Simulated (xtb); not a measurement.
C3H9N, charge +1, doublet, geometry from GFN2-xTB (a state made from the parent by changing its charge; the spin is typed, not shown lowest). Base run: GFN2-xTB run with xtb.

Input for xtb:
```
$ xtb mol.xyz --gfn 2 --chrg 1 --uhf 1 --json

# file mol.xyz
13

C     -0.35994749     1.33972464     0.25749879
N     -0.00000000     0.00000000    -0.00000000
C      1.30503589    -0.44877053     0.29362609
C     -0.94508840    -0.89095411    -0.55112489
H      0.29490710     2.03132563    -0.28835847
H     -0.22048513     1.58398674     1.31862692
H     -1.39421123     1.53282426    -0.02045677
H      1.79431965    -0.84151593    -0.60718414
H      1.27892742    -1.28885482     0.99980125
H      1.91441449     0.35017434     0.71146941
H     -1.31613840    -0.51880136    -1.51493547
H     -0.52020326    -1.88299860    -0.69101265
H     -1.83153063    -0.96614026     0.09204992
```

Variants of this job, named by their change:

```json
[
 {"change": "base", "ΔE vs base (eV)": "0.00", "SCF cycles": "9"},
 {"change": "charge = 3; multiplicity = 2", "ΔE vs base (eV)": "45.47", "SCF cycles": "10"},
 {"change": "charge = 2; multiplicity = 3", "ΔE vs base (eV)": "20.95", "SCF cycles": "9"},
 {"change": "charge = 0; multiplicity = 1", "ΔE vs base (eV)": "-12.10", "SCF cycles": "8"},
 {"change": "charge = 2; multiplicity = 1", "ΔE vs base (eV)": "18.69", "SCF cycles": "9"},
 {"change": "charge = 1; multiplicity = 6", "ΔE vs base (eV)": "29.22", "SCF cycles": "12"},
 {"change": "charge = 1; multiplicity = 4", "ΔE vs base (eV)": "12.94", "SCF cycles": "9"}
]
```

All states are at the same geometry, so the differences are vertical. In GFN-xTB differences between charges lack an empirical shift and aren't ionisation energies, and spin states lack spin polarisation.
